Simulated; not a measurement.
Rock-salt YN, treated with PBE0 (PAW).

Run with plane-wave cutoff 500 eV, 10×10×10 k mesh, Fermi–Dirac smearing 0.05 eV, scalar-relativistic PAW data made under PBE.

The cell is the one relaxed with r²SCAN: a = b = c = 4.896 Å, α = β = γ = 90.00°.

### Question
What does this level give for the band gap?

### Answer

- band gap: 1.74 eV (on the SCF k mesh)

Note: cell and atoms aren't relaxed at this level (pressure -1.4 GPa).

Spin–orbit coupling is not included.
